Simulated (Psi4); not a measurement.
# MP2/cc-pVDZ (density fitting, density fitting for correlation, sweep point 1) run of H2O2 (hydrogen peroxide), part 2 of 2

Psi4 1.11. Earlier steps stand in the parts before.

### 3 The triplet at the same level

Input file run.py:

```python
import psi4

psi4.set_memory('1600 MB')
psi4.set_num_threads(1)
psi4.core.set_output_file('psi4.out', False)

mol = psi4.geometry("""
0 3
O     -0.486800    -0.581100     0.030600
O      0.048300     0.728400     0.206900
H      0.186400    -1.117000     0.467400
H      0.252100     0.969800    -0.704900
symmetry c1
""")

options = {'reference': 'uhf', 'puream': True, 'scf_type': 'df', 'num_frozen_docc': 2, 'maxiter': 150}
psi4.set_options(options)

e, wfn = psi4.energy('mp2/cc-pVDZ', molecule=mol, return_wfn=True)
print(f'mp2/cc-pVDZ energy: {e:.10f} Eh')
for k, v in sorted(psi4.core.scalar_variables().items()):
    print(f'{k:45s} {v:18.10f}')
```

On the command line:

```bash
python run.py
```

psi4.out:

```text
=> Loading Basis Set <=

    Name: CC-PVDZ
    Role: ORBITAL
    Keyword: BASIS

         ---------------------------------------------------------
                                   SCF
                              UHF Reference
                        1 Threads,   1525 MiB Core
         ---------------------------------------------------------

  ==> Geometry <==

    Molecular point group: c1
    Full point group: C1

    Geometry (in Angstrom), charge = 0, multiplicity = 3:

       Center              X                  Y                   Z               Mass
    ------------   -----------------  -----------------  -----------------  -----------------
         O           -0.293541768720    -0.646021863298    -0.074072360157    15.994914619570
         O            0.241558231280     0.663478136702     0.102227639843    15.994914619570
         H            0.379658231280    -1.181921863298     0.362727639843     1.007825032230
         H            0.445358231280     0.904878136702    -0.809572360157     1.007825032230

  Running in c1 symmetry.

  Rotational constants: A =     10.20079  B =      0.91052  C =      0.88068 [cm^-1]
  Rotational constants: A = 305812.07922  B =  27296.64642  C =  26402.17796 [MHz]
  Nuclear repulsion =   37.283118773714371

  Charge       = 0
  Multiplicity = 3
  Electrons    = 18
  Nalpha       = 10
  Nbeta        = 8

  ==> Algorithm <==

  SCF Algorithm Type is DF.
  DIIS enabled.
  MOM disabled.
  Fractional occupation disabled.
  Guess Type is SAD.
  Energy threshold   = 1.00e-08
  Density threshold  = 1.00e-08
  Integral threshold = 1.00e-12

  ==> Primary Basis <==

  Basis Set: CC-PVDZ
    Blend: CC-PVDZ
    Number of shells: 18
    Number of basis functions: 38
    Number of Cartesian functions: 40
    Spherical Harmonics?: true
    Max angular momentum: 2

   => Loading Basis Set <=

    Name: (CC-PVDZ AUX)
    Role: JKFIT
    Keyword: DF_BASIS_SCF

  ==> Integral Setup <==

  DFHelper Memory: AOs need 0.002 GiB; user supplied 1.118 GiB.
  SCF_SUBTYPE=INCORE selected. In-core MEM_DF algorithm will be used.
  Using in-core AOs.

  ==> MemDFJK: Density-Fitted J/K Matrices <==

    J tasked:                   Yes
    K tasked:                   Yes
    wK tasked:                   No
    Memory [MiB]:              1144
    Algorithm:                 Core
    Schwarz Cutoff:           1E-12
    Mask sparsity (%):       0.0000
    Fitting Condition:        1E-10

   => Auxiliary Basis Set <=

  Basis Set: (CC-PVDZ AUX)
    Blend: CC-PVDZ-JKFIT
    Number of shells: 66
    Number of basis functions: 186
    Number of Cartesian functions: 212
    Spherical Harmonics?: true
    Max angular momentum: 3

  Minimum eigenvalue in the overlap matrix is 2.4037071037E-02.
  Reciprocal condition number of the overlap matrix is 6.5573621716E-03.
    Using symmetric orthogonalization.

  ==> Pre-Iterations <==

  SCF Guess: Superposition of Atomic Densities via on-the-fly atomic UHF (no occupation information).

   -------------------------
    Irrep   Nso     Nmo
   -------------------------
     A         38      38
   -------------------------
    Total      38      38
   -------------------------

  ==> Iterations <==

                           Total Energy        Delta E     RMS |[F,P]|

   @DF-UHF iter SAD:  -150.00800265737220   -1.50008e+02   0.00000e+00
   @DF-UHF iter   1:  -150.53332061762768   -5.25318e-01   8.57449e-03 DIIS/ADIIS
   @DF-UHF iter   2:  -150.58235188494135   -4.90313e-02   3.57669e-03 DIIS/ADIIS
   @DF-UHF iter   3:  -150.59004085605306   -7.68897e-03   1.19128e-03 DIIS/ADIIS
   @DF-UHF iter   4:  -150.59168755335412   -1.64670e-03   3.86005e-04 DIIS/ADIIS
   @DF-UHF iter   5:  -150.59197866479388   -2.91111e-04   1.75969e-04 DIIS/ADIIS
   @DF-UHF iter   6:  -150.59207113078034   -9.24660e-05   7.01869e-05 DIIS
   @DF-UHF iter   7:  -150.59208988988516   -1.87591e-05   2.35011e-05 DIIS
   @DF-UHF iter   8:  -150.59209198509211   -2.09521e-06   5.51314e-06 DIIS
   @DF-UHF iter   9:  -150.59209207358089   -8.84888e-08   1.66601e-06 DIIS
   @DF-UHF iter  10:  -150.59209208134871   -7.76782e-09   6.21212e-07 DIIS
   @DF-UHF iter  11:  -150.59209208273757   -1.38886e-09   2.45132e-07 DIIS
   @DF-UHF iter  12:  -150.59209208294067   -2.03102e-10   1.04058e-07 DIIS
   @DF-UHF iter  13:  -150.59209208297048   -2.98144e-11   7.48556e-08 DIIS
   @DF-UHF iter  14:  -150.59209208298788   -1.73941e-11   5.96007e-08 DIIS
   @DF-UHF iter  15:  -150.59209208300058   -1.27045e-11   6.38641e-08 DIIS
   @DF-UHF iter  16:  -150.59209208296724    3.33387e-11   5.02907e-08 DIIS
   @DF-UHF iter  17:  -150.59209208293689    3.03544e-11   3.12646e-08 DIIS
   @DF-UHF iter  18:  -150.59209208293342    3.46745e-12   2.44023e-08 DIIS
   @DF-UHF iter  19:  -150.59209208293669   -3.26850e-12   2.27851e-08 DIIS
   @DF-UHF iter  20:  -150.59209208294519   -8.49809e-12   2.00175e-08 DIIS
   @DF-UHF iter  21:  -150.59209208296105   -1.58593e-11   1.42822e-08 DIIS
   @DF-UHF iter  22:  -150.59209208297204   -1.09992e-11   6.58003e-09 DIIS
  Energy and wave function converged.

  ==> Post-Iterations <==

   @Spin Contamination Metric:   3.142536600E-02
   @S^2 Expected:                2.000000000E+00
   @S^2 Observed:                2.031425366E+00
   @S   Expected:                1.000000000E+00
   @S   Observed:                1.000000000E+00

    Orbital Energies [Eh]
    ---------------------

    Alpha Occupied:

       1A    -20.618106     2A    -20.618018     3A     -1.550833
       4A     -1.284516     5A     -0.795233     6A     -0.722631
       7A     -0.712740     8A     -0.554114     9A     -0.551060
      10A     -0.295048

    Alpha Virtual:

      11A      0.180072    12A      0.223799    13A      0.806754
      14A      0.815776    15A      1.082468    16A      1.101992
      17A      1.132630    18A      1.174079    19A      1.251531
      20A      1.305958    21A      1.461783    22A      1.501177
      23A      1.639895    24A      1.656958    25A      1.928989
      26A      1.971482    27A      2.420971    28A      2.424671
      29A      2.705764    30A      2.737531    31A      2.858616
      32A      3.203498    33A      3.258243    34A      3.423264
      35A      3.539135    36A      3.862000    37A      3.925347
      38A      4.230923

    Beta Occupied:

       1A    -20.558379     2A    -20.557977     3A     -1.375817
       4A     -1.116778     5A     -0.665031     6A     -0.636205
       7A     -0.500793     8A     -0.374425

    Beta Virtual:

       9A      0.066194    10A      0.195365    11A      0.218717
      12A      0.402721    13A      0.841215    14A      0.843325
      15A      1.149594    16A      1.175130    17A      1.241445
      18A      1.278725    19A      1.324581    20A      1.367512
      21A      1.482254    22A      1.518008    23A      1.661955
      24A      1.688168    25A      1.989717    26A      2.035127
      27A      2.456983    28A      2.460642    29A      2.798944
      30A      2.859122    31A      2.923808    32A      3.273430
      33A      3.331899    34A      3.535891    35A      3.611679
      36A      3.938300    37A      3.974180    38A      4.308087

    Final Occupation by Irrep:
              A
    DOCC [     8 ]
    SOCC [     2 ]
    NA   [    10 ]
    NB   [     8 ]

  @DF-UHF Final Energy:  -150.59209208297204

   => Energetics <=

    Nuclear Repulsion Energy =             37.2831187737143708
    One-Electron Energy =                -282.2627173591955625
    Two-Electron Energy =                  94.3875065025091544
    Total Energy =                       -150.5920920829720444

  UHF NO Occupations:
  HONO-2 :    8  A 1.9912278
  HONO-1 :    9  A 1.0000000
  HONO-0 :   10  A 1.0000000
  LUNO+0 :   11  A 0.0087722
  LUNO+1 :   12  A 0.0030105
  LUNO+2 :   13  A 0.0015716
  LUNO+3 :   14  A 0.0012839

Computation Completed

Properties will be evaluated at   0.000000,   0.000000,   0.000000 [a0]

Properties computed using the SCF density matrix

 Multipole Moments:

 ------------------------------------------------------------------------------------
     Multipole            Electronic (a.u.)      Nuclear  (a.u.)        Total (a.u.)
 ------------------------------------------------------------------------------------

 L = 1.  Multiply by 2.5417464519 to convert [e a0] to [Debye]
 Dipole X            :         -0.2211754            0.7731780            0.5520026
 Dipole Y            :          0.0742531           -0.2596362           -0.1853831
 Dipole Z            :          0.1197925           -0.4187680           -0.2989755
 Magnitude           :                                                    0.6545686

 ------------------------------------------------------------------------------------

	total time  =          1 seconds =       0.02 minutes

  //>>>>>>>>>>>>>>>>>>>>>>>>>>>>>>>>>>>//
  //               DFMP2               //
  //<<<<<<<<<<<<<<<<<<<<<<<<<<<<<<<<<<<//

   => Loading Basis Set <=

    Name: (CC-PVDZ AUX)
    Role: RIFIT
    Keyword: DF_BASIS_MP2

	 --------------------------------------------------------
	                          DF-MP2
	      2nd-Order Density-Fitted Moller-Plesset Theory
	              UMP2 Wavefunction,   1 Threads

	 --------------------------------------------------------

	 --------------------------------------------------------
	                 NBF =    38, NAUX =   140
	 --------------------------------------------------------
	   CLASS    FOCC     OCC    AOCC    AVIR     VIR    FVIR
	   ALPHA       2      10       8      28      28       0
	    BETA       2       8       6      30      30       0
	 --------------------------------------------------------

	-----------------------------------------------------------
	 ==================> DF-MP2 Energies <====================
	-----------------------------------------------------------
	 Reference Energy          =    -150.5920920829720444 [Eh]
	 Singles Energy            =      -0.0000000000000000 [Eh]
	 Same-Spin Energy          =      -0.1079809808569440 [Eh]
	 Opposite-Spin Energy      =      -0.2625363478364238 [Eh]
	 Correlation Energy        =      -0.3705173286933678 [Eh]
	 Total Energy              =    -150.9626094116654258 [Eh]
	-----------------------------------------------------------
	 ================> DF-SCS-MP2 Energies <==================
	-----------------------------------------------------------
	 SCS Same-Spin Scale       =       0.3333333333333333 [-]
	 SCS Opposite-Spin Scale   =       1.2000000000000000 [-]
	 SCS Same-Spin Energy      =      -0.0359936602856480 [Eh]
	 SCS Opposite-Spin Energy  =      -0.3150436174037086 [Eh]
	 SCS Correlation Energy    =      -0.3510372776893566 [Eh]
	 SCS Total Energy          =    -150.9431293606614020 [Eh]
	-----------------------------------------------------------

	total time  =          0 seconds =       0.00 minutes
```

The script printed:

```text
mp2/cc-pVDZ energy: -150.9626094117 Eh
CURRENT CORRELATION ENERGY                         -0.3705173287
CURRENT ENERGY                                   -150.9626094117
CURRENT REFERENCE ENERGY                         -150.5920920830
CUSTOM SCS-MP2 CORRELATION ENERGY                  -0.3510372777
CUSTOM SCS-MP2 TOTAL ENERGY                      -150.9431293607
DD SOLVATION ENERGY                                 0.0000000000
HF KINETIC ENERGY                                 151.4524571721
HF POTENTIAL ENERGY                              -302.0445492551
HF TOTAL ENERGY                                  -150.5920920830
HF VIRIAL RATIO                                     1.9943192398
MP2 CORRELATION ENERGY                             -0.3705173287
MP2 DOUBLES ENERGY                                 -0.3705173287
MP2 OPPOSITE-SPIN CORRELATION ENERGY               -0.2625363478
MP2 SAME-SPIN CORRELATION ENERGY                   -0.1079809809
MP2 SINGLES ENERGY                                 -0.0000000000
MP2 TOTAL ENERGY                                 -150.9626094117
NUCLEAR REPULSION ENERGY                           37.2831187737
ONE-ELECTRON ENERGY                              -282.2627173592
PCM POLARIZATION ENERGY                             0.0000000000
PE ENERGY                                           0.0000000000
SCF ITERATION ENERGY                             -150.5920920830
SCF ITERATIONS                                     22.0000000000
SCF TOTAL ENERGY                                 -150.5920920830
SCS-MP2 CORRELATION ENERGY                         -0.3510372777
SCS-MP2 TOTAL ENERGY                             -150.9431293607
TWO-ELECTRON ENERGY                                94.3875065025
```

Wall time 2.1 s (1 thread of AMD EPYC 7R43 (Zen 3), shared host); peak memory 0.19 GiB.

### 4 What came out

What follows sums up all 2 parts.

At MP2/cc-pVDZ (density fitting, density fitting for correlation, sweep point 1), 2 core orbitals frozen:

| quantity | value |
| --- | --- |
| singlet: total energy | -151.16983 Eh |
| singlet: HOMO energy (Hartree–Fock orbitals) | -12.87 eV |
| singlet: LUMO energy (Hartree–Fock orbitals) | 5.12 eV |
| singlet: HOMO–LUMO gap (Hartree–Fock orbitals) | 17.99 eV |
| singlet: correlation energy (2 core orbitals frozen) | -384.5 mEh |
| triplet: total energy | -150.96261 Eh |
| triplet: HOMO energy (Hartree–Fock orbitals) (highest over α and β) | -8.03 eV |
| triplet: LUMO energy (Hartree–Fock orbitals) (lowest over α and β) | 1.80 eV |
| triplet: correlation energy (2 core orbitals frozen) | -370.5 mEh |
| triplet: ⟨S²⟩ of the reference determinant | 2.031 |
| vertical energy of the triplet above the singlet | 5.639 eV |

In words: At this shape the triplet lies 5.64 eV (130 kcal/mol) above the singlet.
